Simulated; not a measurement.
Cubic ReO₃, treated with PBEsol-D3(BJ) (plane waves, PAW).

Run with plane-wave cutoff 520 eV, 14×14×14 k mesh, Fermi–Dirac smearing 0.05 eV, no spin polarisation, scalar-relativistic PAW data made under PBE.

Pressure at four volumes; x = ln(V/13.068 Å³). One pressure is withheld.

```tsv
V (Å³/atom)	x	P (GPa)
12.284	-0.0619	18.76
13.068	0.0000	0.00
13.590	0.0392	-9.44
13.852	0.0583	?
```

### Question
Pass a parabola P(x) through the three rows shown, estimate the bulk modulus and its pressure derivative near zero pressure, and predict the withheld pressure.

### Answer
Slopes between the rows: (0.00 − (18.76))/(0.0000 − (-0.0619)) = -303.07 and (-9.44 − (0.00))/(0.0392 − (0.0000)) = -240.82 GPa. Their difference over the span 0.1011 is c = 62.25/0.1011 = 615.7 GPa, so P(x) = 18.76 + (-303.07)(x − (-0.0619)) + 615.7 (x − (-0.0619))(x − (0.0000)). At the middle row B = −dP/dx = −[-303.07 + 615.7 × 0.0619] = 265.0 GPa, and B′ = dB/dP = 2c/B = 4.6. At x = 0.0583 the parabola gives -13.35 GPa; the run gives -13.42 GPa. The Birch–Murnaghan fit to the energies at all volumes has B0 = 263 GPa and B′ = 4.6.

Spin–orbit coupling is not included.
